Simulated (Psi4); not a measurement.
# UMP2/def2-SVP (density fitting with cc-pvdz-jkfit, density fitting for correlation, sweep point 2) run of CH3B (SMILES B[CH])

Aim: the vertical ionisation energy of CH3B at UMP2/def2-SVP (density fitting with cc-pvdz-jkfit, density fitting for correlation, sweep point 2), from 2 runs. Input form: a Python script.

The results are computed with Psi4 1.11.

2 further runs of the same task are left out: 2 set aside as unsound or not needed.

## 1. The system as given

CH3B has 5 atoms, charge 0, and is taken as a triplet. As SMILES, `B[CH]`. Geometry: relaxed at GFN2-xTB.

Bond lengths: B1–C2 1.463 Å, B1–H3 1.182 Å, B1–H4 1.174 Å, C2–H5 1.068 Å. Angles: B1–C2–H5 150.8°, C2–B1–H3 120.4°, C2–B1–H4 121.9°, H3–B1–H4 117.7°.

## 2. The energy at UMP2/def2-SVP (density fitting with cc-pvdz-jkfit, density fitting for correlation, sweep point 2)

File calc.py:

```python
import psi4

psi4.set_memory('1600 MB')
psi4.set_num_threads(1)
psi4.core.set_output_file('ch3b.out', False)

mol = psi4.geometry("""
0 3
B     -0.352450    -0.401400    -0.071360
C      0.507540     0.779550    -0.141970
H     -0.308550    -1.118250     0.866820
H     -1.104620    -0.672740    -0.931370
H      1.258080     1.412850     0.277880
units angstrom
symmetry c1
""")

options = {'reference': 'uhf', 'puream': True, 'scf_type': 'df', 'num_frozen_docc': 2, 'df_basis_scf': 'cc-pvdz-jkfit', 'maxiter': 150}
psi4.set_options(options)

energy_value = psi4.energy('mp2/def2-SVP')
print(f'total energy {energy_value:.8f} hartree = {energy_value * 27.211386:.5f} eV')
for k, v in sorted(psi4.core.scalar_variables().items()):
    print(f'{k:45s} {v:18.10f}')
```

Command:

```
$ python calc.py
```

ch3b.out:

```text
[...]
  Running in c1 symmetry.
[...]
  Nuclear repulsion =   22.748848453748341
[...]
  Multiplicity = 3
[...]
  Nalpha       = 8
  Nbeta        = 6
[...]
    Number of basis functions: 43
[...]
   @DF-UHF iter   1:   -64.09124708042617   -9.44943e-01   4.14483e-03 DIIS/ADIIS
[...]
   @DF-UHF iter  13:   -64.14098313822313   -2.01794e-12   6.61983e-09 DIIS
[...]
   @S^2 Observed:                2.016513330E+00
[...]
    Orbital Energies [Eh]
    ---------------------
    Alpha Occupied:
       1A    -11.264881     2A     -7.604105     3A     -0.961357
       4A     -0.698121     5A     -0.565569     6A     -0.534505
       7A     -0.431822     8A     -0.390155
    Alpha Virtual:
       9A      0.120646    10A      0.206788    11A      0.250920
      12A      0.278098    13A      0.334756    14A      0.353022
      15A      0.411523    16A      0.496020    17A      0.582327
      18A      0.652287    19A      0.717977    20A      0.835220
      21A      0.881532    22A      0.913434    23A      0.924922
      24A      1.038385    25A      1.151656    26A      1.210250
[...]
  @DF-UHF Final Energy:   -64.14098313822313
   => Energetics <=
    Nuclear Repulsion Energy =             22.7488484537483409
    One-Electron Energy =                -130.0100850111492718
    Two-Electron Energy =                  43.1202534191777929
    Total Energy =                        -64.1409831382231346
  UHF NO Occupations:
  HONO-2 :    6  A 1.9934122
  HONO-1 :    7  A 1.0000000
[...]
 Multipole Moments:
 ------------------------------------------------------------------------------------
     Multipole            Electronic (a.u.)      Nuclear  (a.u.)        Total (a.u.)
 ------------------------------------------------------------------------------------
 L = 1.  Multiply by 2.5417464519 to convert [e a0] to [Debye]
 Dipole X            :          0.2134051            0.0440709            0.2574760
 Dipole Y            :          0.5293886           -0.2968814            0.2325072
 Dipole Z            :         -0.3052354            0.4304268            0.1251914
 Magnitude           :                                                    0.3688175
[...]
```

On the terminal:

```text
total energy -64.30865626 hartree = -1749.92767 eV
CURRENT CORRELATION ENERGY                         -0.1676731198
CURRENT ENERGY                                    -64.3086562580
CURRENT REFERENCE ENERGY                          -64.1409831382
CUSTOM SCS-MP2 CORRELATION ENERGY                  -0.1716585490
CUSTOM SCS-MP2 TOTAL ENERGY                       -64.3126416873
DD SOLVATION ENERGY                                 0.0000000000
HF KINETIC ENERGY                                  64.0071095194
HF POTENTIAL ENERGY                              -128.1480926576
HF TOTAL ENERGY                                   -64.1409831382
HF VIRIAL RATIO                                     2.0020915430
MP2 CORRELATION ENERGY                             -0.1676731198
MP2 DOUBLES ENERGY                                 -0.1676731198
MP2 OPPOSITE-SPIN CORRELATION ENERGY               -0.1335778951
MP2 SAME-SPIN CORRELATION ENERGY                   -0.0340952247
MP2 SINGLES ENERGY                                 -0.0000000000
MP2 TOTAL ENERGY                                  -64.3086562580
NUCLEAR REPULSION ENERGY                           22.7488484537
ONE-ELECTRON ENERGY                              -130.0100850111
PCM POLARIZATION ENERGY                             0.0000000000
PE ENERGY                                           0.0000000000
SCF ITERATION ENERGY                              -64.1409831382
SCF ITERATIONS                                     13.0000000000
SCF TOTAL ENERGY                                  -64.1409831382
SCS-MP2 CORRELATION ENERGY                         -0.1716585490
SCS-MP2 TOTAL ENERGY                              -64.3126416873
TWO-ELECTRON ENERGY                                43.1202534192
```

Wall time 2.2 s (1 thread of Intel Xeon Platinum 8488C (Sapphire Rapids), shared host); peak memory 0.19 GiB.

## 3. The doublet cation at the same level

File ch3b.py:

```python
import psi4

psi4.set_memory('1600 MB')
psi4.set_num_threads(1)
psi4.set_output_file('run.log', False)

mol = psi4.geometry("""
1 2
B     -0.352450    -0.401400    -0.071360
C      0.507540     0.779550    -0.141970
H     -0.308550    -1.118250     0.866820
H     -1.104620    -0.672740    -0.931370
H      1.258080     1.412850     0.277880
symmetry c1
""")

options = {'basis': 'def2-SVP', 'reference': 'uhf', 'puream': True, 'scf_type': 'df', 'num_frozen_docc': 2, 'df_basis_scf': 'cc-pvdz-jkfit', 'maxiter': 150}
psi4.set_options(options)

e = psi4.energy("mp2", molecule=mol)
print('E =', round(e, 9))
```

Command:

```
$ python ch3b.py
```

run.log:

```text
[...]
  Running in c1 symmetry.
[...]
  Nuclear repulsion =   22.748848453748341
[...]
  Multiplicity = 2
[...]
  Nalpha       = 7
  Nbeta        = 6
[...]
    Number of basis functions: 43
[...]
   @DF-UHF iter   1:   -63.72163069493300   -5.75326e-01   5.85655e-03 DIIS/ADIIS
[...]
   @DF-UHF iter  17:   -63.79638369080882   -2.26663e-12   5.10624e-09 DIIS
[...]
   @S^2 Observed:                7.663009700E-01
[...]
    Orbital Energies [Eh]
    ---------------------
    Alpha Occupied:
       1A    -11.680494     2A     -7.890950     3A     -1.269018
       4A     -1.014799     5A     -0.833768     6A     -0.789388
       7A     -0.764293
    Alpha Virtual:
       8A     -0.294689     9A     -0.129289    10A     -0.027077
      11A      0.023081    12A      0.074688    13A      0.120360
      14A      0.134396    15A      0.178276    16A      0.250148
      17A      0.306393    18A      0.391916    19A      0.402572
      20A      0.558935    21A      0.591872    22A      0.664339
      23A      0.668791    24A      0.756298    25A      0.879247
[...]
  @DF-UHF Final Energy:   -63.79638369080882
   => Energetics <=
    Nuclear Repulsion Energy =             22.7488484537483409
    One-Electron Energy =                -125.5277947392941371
    Two-Electron Energy =                  38.9825625947369829
    Total Energy =                        -63.7963836908088169
  UHF NO Occupations:
  HONO-2 :    5  A 1.9982477
  HONO-1 :    6  A 1.9940786
[...]
 Multipole Moments:
 ------------------------------------------------------------------------------------
     Multipole            Electronic (a.u.)      Nuclear  (a.u.)        Total (a.u.)
 ------------------------------------------------------------------------------------
 L = 1.  Multiply by 2.5417464519 to convert [e a0] to [Debye]
 Dipole X            :          0.4451177            0.0440709            0.4891886
 Dipole Y            :          0.8777323           -0.2968814            0.5808509
 Dipole Z            :         -0.3606137            0.4304268            0.0698131
 Magnitude           :                                                    0.7626055
[...]
```

On the terminal:

```text
E = -63.953973225
```

Run time: 2.1 s. Hardware: 1 thread of Intel Xeon Platinum 8488C (Sapphire Rapids), shared host; peak memory 0.19 GiB.

## 4. Outcome

At UMP2/def2-SVP (density fitting with cc-pvdz-jkfit, density fitting for correlation, sweep point 2), 2 core orbitals frozen:

| quantity | value |
| --- | --- |
| triplet CH3B: total energy | -64.30866 Eh |
| triplet CH3B: HOMO energy (Hartree–Fock orbitals) (highest over α and β) | -10.62 eV |
| triplet CH3B: LUMO energy (Hartree–Fock orbitals) (lowest over α and β) | 0.94 eV |
| triplet CH3B: correlation energy (2 core orbitals frozen) | -167.7 mEh |
| triplet CH3B: ⟨S²⟩ of the reference determinant | 2.017 |
| doublet cation: total energy | -63.95397 Eh |
| doublet cation: HOMO energy (Hartree–Fock orbitals) (highest over α and β) | -20.80 eV |
| doublet cation: LUMO energy (Hartree–Fock orbitals) (lowest over α and β) | -8.02 eV |
| doublet cation: correlation energy (2 core orbitals frozen) | -157.6 mEh |
| doublet cation: ⟨S²⟩ of the reference determinant | 0.766 |
| vertical ionisation energy (to the doublet cation) | 9.651 eV |

In words: The vertical ionisation energy comes to 9.65 eV (223 kcal/mol).
